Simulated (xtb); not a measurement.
# C4H10 (isobutane) at GFN1-xTB

Aim: the vertical singlet–triplet gap of C4H10 (isobutane) at GFN1-xTB, from 2 runs. 

The calculation is run with xtb 6.7.1.

7 further runs of the same task are left out: 7 set aside as unsound or not needed.

## (1) The system as given

The species is C4H10 (14 atoms), meant as a singlet with charge 0. As SMILES, `CC(C)C`. The coordinates come from a GFN2-xTB relaxation.

Bond lengths: C1–C2 1.527 Å, C2–C3 1.527 Å, C2–C4 1.527 Å, C1–H5 1.088 Å, C1–H6 1.088 Å, C1–H7 1.088 Å, C2–H8 1.096 Å, C3–H9 1.089 Å, C3–H10 1.088 Å, C3–H11 1.088 Å, C4–H12 1.088 Å, C4–H13 1.088 Å, C4–H14 1.088 Å. Some angles: C1–C2–C3 110.4°, C1–C2–C4 110.4°, C3–C2–C4 110.5°, C1–C2–H8 108.5°, C3–C2–H8 108.5°, C4–C2–H8 108.5°, C2–C1–H5 110.6°, C2–C1–H6 110.7°, C2–C1–H7 110.3°, C2–C3–H9 110.4°.

## (2) Energy and forces at GFN1-xTB

Input file .CHRG:

```
0
```

Input file .UHF:

```
0
```

Input file in.coord:

```
$coord angs
    -0.5248700     1.0799900    -0.8111900  C
    -0.3403700    -0.0125600     0.2390000  C
     0.8633900     0.3001100     1.1248100  C
    -0.1707200    -1.3734900    -0.4318600  C
    -1.3982300     0.8764900    -1.4270600  H
    -0.6576600     2.0501900    -0.3372900  H
     0.3476300     1.1314900    -1.4597400  H
    -1.2371400    -0.0443500     0.8686800  H
     1.7733500     0.3377200     0.5281700  H
     0.9872400    -0.4655300     1.8880500  H
     0.7376400     1.2606200     1.6202100  H
    -0.0612600    -2.1582300     0.3136500  H
     0.7151200    -1.3751400    -1.0643500  H
    -1.0341200    -1.6073100    -1.0510600  H
$end
```

Command:

```sh
$ xtb in.coord --gfn 1 --json --grad > in.out
```

The program printed:

```text
* xtb version 6.7.1
[...]
          :  # basis functions                  36          :
[...]
          :  # electrons                        26          :
[...]
          :  Hamiltonian                  GFN1-xTB          :
[...]
          :  net charge                          0          :
          :  unpaired electrons                  0          :
[...]
   *** convergence criteria satisfied after 8 iterations ***
[...]
         ::                     SUMMARY                     ::
         :::::::::::::::::::::::::::::::::::::::::::::::::::::
         :: total energy             -13.868272556089 Eh    ::
         :: gradient norm              0.007033288090 Eh/a0 ::
         :: HOMO-LUMO gap              9.307171478261 eV    ::
         ::.................................................::
         :: SCC energy               -14.069376306195 Eh    ::
         :: -> electrostatic           0.000257292711 Eh    ::
         :: repulsion energy           0.205242501015 Eh    ::
         :: dispersion energy         -0.004138750908 Eh    ::
         :: halogen bond corr.         0.000000000000 Eh    ::
         :: add. restraining           0.000000000000 Eh    ::
         :: total charge               0.000000000000 e     ::
         :::::::::::::::::::::::::::::::::::::::::::::::::::::
[...]
        13        2.0000           -0.4653394             -12.6625 (HOMO)
        14                         -0.1233071              -3.3554 (LUMO)
[...]
     #   Z sym  total        # sym  WBO       # sym  WBO       # sym  WBO
 ---------------------------------------------------------------------------
     1   6 C    3.997 --     2 C    1.009     7 H    0.987     5 H    0.986
                             6 H    0.986
     2   6 C    3.996 --     4 C    1.009     1 C    1.009     3 C    1.009
                             8 H    0.975
     3   6 C    3.997 --     2 C    1.009     9 H    0.987    10 H    0.986
                            11 H    0.986
     4   6 C    3.997 --     2 C    1.009    13 H    0.987    12 H    0.986
                            14 H    0.986
     5   1 H    1.005 --     1 C    0.986
     6   1 H    1.005 --     1 C    0.986
     7   1 H    1.004 --     1 C    0.987
     8   1 H    1.007 --     2 C    0.975
     9   1 H    1.004 --     3 C    0.987
[...]
          | TOTAL ENERGY              -13.868272556089 Eh   |
          | GRADIENT NORM               0.007033288090 Eh/α |
          | HOMO-LUMO GAP               9.307171478261 eV   |
           -------------------------------------------------
[...]
```

Standard error:

```text
normal termination of xtb
```

It took 0.039 s on 1 thread of Intel Xeon Platinum 8375C at 2.90GHz (Ice Lake), shared host.

## (3) The triplet, same level

Input file struc.xyz:

```xyz
14

C     -0.524870     1.079990    -0.811190
C     -0.340370    -0.012560     0.239000
C      0.863390     0.300110     1.124810
C     -0.170720    -1.373490    -0.431860
H     -1.398230     0.876490    -1.427060
H     -0.657660     2.050190    -0.337290
H      0.347630     1.131490    -1.459740
H     -1.237140    -0.044350     0.868680
H      1.773350     0.337720     0.528170
H      0.987240    -0.465530     1.888050
H      0.737640     1.260620     1.620210
H     -0.061260    -2.158230     0.313650
H      0.715120    -1.375140    -1.064350
H     -1.034120    -1.607310    -1.051060
```

Command:

```sh
$ xtb struc.xyz --uhf 2 --grad --gfn 1 -P 1 > run.log 2> xtb.err
```

The program printed:

```text
* xtb version 6.7.1
[...]
          :  # basis functions                  36          :
[...]
          :  # electrons                        26          :
[...]
          :  Hamiltonian                  GFN1-xTB          :
[...]
          :  net charge                          0          :
          :  unpaired electrons                  2          :
[...]
   *** convergence criteria satisfied after 22 iterations ***
[...]
         ::                     SUMMARY                     ::
         :::::::::::::::::::::::::::::::::::::::::::::::::::::
         :: total energy             -13.518812270779 Eh    ::
         :: gradient norm              0.038359621589 Eh/a0 ::
         :: HOMO-LUMO gap              0.000513388172 eV    ::
         ::.................................................::
         :: SCC energy               -13.719916020886 Eh    ::
         :: -> electrostatic           0.003154860107 Eh    ::
         :: repulsion energy           0.205242501015 Eh    ::
         :: dispersion energy         -0.004138750908 Eh    ::
         :: halogen bond corr.         0.000000000000 Eh    ::
         :: add. restraining           0.000000000000 Eh    ::
         :: total charge               0.000000000104 e     ::
         :::::::::::::::::::::::::::::::::::::::::::::::::::::
[...]
        14        0.3395           -0.1262409              -3.4352 (HOMO)
        15        0.3350           -0.1262220              -3.4347 (LUMO)
[...]
     #   Z sym  total        # sym  WBO       # sym  WBO       # sym  WBO
 ---------------------------------------------------------------------------
     1   6 C    3.779 --     2 C    0.951     6 H    0.934     5 H    0.931
                             7 H    0.890
     2   6 C    3.733 --     4 C    0.959     3 C    0.955     1 C    0.951
                             8 H    0.813
     3   6 C    3.781 --     2 C    0.955    11 H    0.934    10 H    0.929
                             9 H    0.889
     4   6 C    3.785 --     2 C    0.959    14 H    0.932    12 H    0.930
                            13 H    0.889
     5   1 H    0.999 --     1 C    0.931
     6   1 H    1.001 --     1 C    0.934
     7   1 H    0.988 --     1 C    0.890
     8   1 H    0.912 --     2 C    0.813
     9   1 H    0.988 --     3 C    0.889
[...]
          | TOTAL ENERGY              -13.518812270779 Eh   |
          | GRADIENT NORM               0.038359621589 Eh/α |
          | HOMO-LUMO GAP               0.000513388172 eV   |
           -------------------------------------------------
[...]
```

Standard error:

```text
normal termination of xtb
```

It took 0.043 s on 1 thread of Intel Xeon Platinum 8375C at 2.90GHz (Ice Lake), shared host.

## (4) Results

Level: GFN1-xTB.

| quantity | value |
| --- | --- |
| singlet: total energy | -13.86827 Eh |
| singlet: dipole moment | 0.04 D |
| singlet: HOMO energy | -12.66 eV |
| singlet: LUMO energy | -3.36 eV |
| singlet: HOMO–LUMO gap | 9.31 eV |
| singlet: dispersion energy | -10.87 kJ/mol |
| singlet: largest force on an atom | 0.112 eV/Å |
| triplet: total energy | -13.51881 Eh |
| triplet: dipole moment | 1.02 D |
| triplet: HOMO energy (partly filled) | -3.44 eV |
| triplet: LUMO energy | -3.43 eV |
| triplet: dispersion energy | -10.87 kJ/mol |
| triplet: largest force on an atom | 1.582 eV/Å |
| vertical energy of the triplet above the singlet | 9.509 eV |

**Reading.** The method runs without spin polarisation, so open shells lack the exchange term that lowers high spin: such gaps come out too high and can have the wrong sign. At this shape the triplet lies 9.51 eV (219 kcal/mol) above the singlet. Mulliken charges (singlet) run from -0.09 on C1 to +0.03 on H14.
